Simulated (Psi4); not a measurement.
Psi4 was given this input:
```
memory 2 GB

molecule {
1 2
  F    -0.00000000   -0.00000000   -0.09325170
  H     0.00000000    0.00000000    0.83926531
}

set basis 3-21g
set reference rohf

energy('scf')
print_variables()
```

### Question
What total energy does HF/3-21G in Psi4 1.11 give?

### Answer
-98.9575 Eh

### Question
What number of basis functions does HF/3-21G give?

### Answer
11

### Question
Estimate the nuclear repulsion energy that HF/3-21G returns for this input.

### Answer
5.1072 Eh

These values belong to the state on which the SCF converged, which isn't shown to be the lowest.
